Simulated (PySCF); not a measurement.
Variants of one PySCF input: NaC

Base input, run as `OMP_NUM_THREADS=1 python input.py` with PySCF 2.14:

```python
from pyscf import gto, scf, cc

mol = gto.M(
    atom='Na 0 0 0; C 0 0 2.399',
    basis='pcseg-2',
    charge=0,
    spin=3,
    verbose=3,
)
mf = scf.UHF(mol)
mf = mf.density_fit(auxbasis='def2-universal-jkfit')
mf.kernel()
mycc = cc.CCSD(mf, frozen=2)
mycc.kernel()
mycc.ccsd_t()
mf.dip_moment()
print('orbital energies (hartree):', [e[max(0, n-3):n+3].round(4) for e, n in zip(mf.mo_energy, mol.nelec)])
```

Base result: E(SCF) = -199.582019 Eh, E(CCSD) − E(SCF) = -0.12317 Eh, (T) = -0.00400 Eh, ⟨S²⟩ = 3.756, μz(SCF) = -9.22 D. The bond length is a typed value, not an optimised one. No search for the lowest solution was made.

It ran on Arm Neoverse V1 (1 thread, shared host) in 14 s, peak memory 0.15 GiB.

Each row names what differs from the base; energies in brackets are changes from the base.

```tsv
change	result	wall time (s)
spin (2S): 3 → 4 [unsound on purpose]	stops with RuntimeError (Electron number 17 and spin 4 are not consistent)	0.7
DIIS space: default → 20	E(SCF) = -199.582019 Eh (+0.0000 eV), E(CCSD) − E(SCF) = -0.12317 Eh, (T) = -0.00400 Eh, ⟨S²⟩ = 3.756, μz(SCF) = -9.22 D	14
geometry: bond 2.399 → bond 0.1 [unsound on purpose]	E(SCF) = 1.265574 Eh, E(CCSD) − E(SCF) = -0.20028 Eh, (T) = -0.00538 Eh, ⟨S²⟩ = 3.776, μz(SCF) = -5.93 D	12
step after the SCF: ccsd(t) → tda; number of roots: default → 5	E(SCF) = -199.582019 Eh (+0.0000 eV), ⟨S²⟩ = 3.756, μz(SCF) = -9.22 D, first excitations without spin–orbit coupling 3.07, 3.07, 3.40, 4.90, 4.90 eV	4
length unit: angstrom → bohr [unsound on purpose]	E(SCF) = -199.188503 Eh (+10.7081 eV), E(CCSD) − E(SCF) = -0.14577 Eh, (T) = -0.00473 Eh, ⟨S²⟩ = 3.766, μz(SCF) = 0.94 D	13
geometry: bond 2.399 → bond 2.999	E(SCF) = -199.557020 Eh (+0.6803 eV), E(CCSD) − E(SCF) = -0.12334 Eh, (T) = -0.00420 Eh, ⟨S²⟩ = 3.755, μz(SCF) = -11.11 D	14
charge: 0 → 1; spin (2S): 3 → 4 [another spin of the ion may lie lower] [a high spin state]	E(SCF) = -199.258490 Eh (+8.8037 eV), E(CCSD) − E(SCF) = -0.05071 Eh, (T) = -0.00063 Eh, ⟨S²⟩ = 6.000	9.1
basis set: pcseg-2 → x2c-svpall; spin-free X2C: off → on	E(SCF) = -199.705955 Eh, E(CCSD) − E(SCF) = -0.08363 Eh, (T) = -0.00191 Eh, ⟨S²⟩ = 3.756, μz(SCF) = -9.01 D	4
cycle limit: 50 → 3 [unsound on purpose]	not converged: SCF	13
charge: 0 → 2 [another spin of the ion may lie lower]	E(SCF) = -198.609812 Eh (+26.4551 eV), E(CCSD) − E(SCF) = -0.03282 Eh, (T) = -0.00038 Eh, ⟨S²⟩ = 3.750	7.9
electric field along z (a.u.): none → 0.001	E(SCF) = -199.578411 Eh (+0.0982 eV), E(CCSD) − E(SCF) = -0.12330 Eh, (T) = -0.00404 Eh, ⟨S²⟩ = 3.755, μz(SCF) = -9.12 D	14
step after the SCF: ccsd(t) → mp2	E(SCF) = -199.582019 Eh (+0.0000 eV), E(MP2) − E(SCF) = -0.10633 Eh, ⟨S²⟩ = 3.756, μz(SCF) = -9.22 D	0.91
basis set: pcseg-2 → 3-21g	E(SCF) = -198.377903 Eh (+32.7657 eV), E(CCSD) − E(SCF) = -0.04448 Eh, (T) = -0.00122 Eh, ⟨S²⟩ = 3.755, μz(SCF) = -8.57 D	2.7
functional: none (Hartree–Fock) → pw6b95; SCF type: UHF → UKS; step after the SCF: ccsd(t) → analyze	not converged: SCF	15
PCM solvent, dielectric constant: none → 2.27; step after the SCF: ccsd(t) → analyze	E(SCF) = -199.600273 Eh (-0.4967 eV), ⟨S²⟩ = 3.757, μz(SCF) = -9.99 D	2.7
basis set: pcseg-2 → jorge-dzp	E(SCF) = -199.582621 Eh (-0.0164 eV), E(CCSD) − E(SCF) = -0.12356 Eh, (T) = -0.00321 Eh, ⟨S²⟩ = 3.755, μz(SCF) = -9.11 D	7.6
functional: none (Hartree–Fock) → camb3lyp; SCF type: UHF → UKS; step after the SCF: ccsd(t) → analyze	E(SCF) = -200.179107 Eh, ⟨S²⟩ = 3.752, μz(SCF) = -8.26 D	4.8
Cartesian functions: off → on	E(SCF) = -199.583963 Eh (-0.0529 eV), E(CCSD) − E(SCF) = -0.12605 Eh, (T) = -0.00423 Eh, ⟨S²⟩ = 3.756, μz(SCF) = -9.23 D	20
```

Question: Order these changes by how far they move the SCF energy from the base, largest first: (1) Cartesian functions: off → on; (2) PCM solvent, dielectric constant: none → 2.27; step after the SCF: ccsd(t) → analyze; (3) electric field along z (a.u.): none → 0.001; (4) geometry: bond 2.399 → bond 2.999.

Answer: (4) +0.6803 eV, (2) -0.4967 eV, (3) +0.0982 eV, (1) -0.0529 eV.
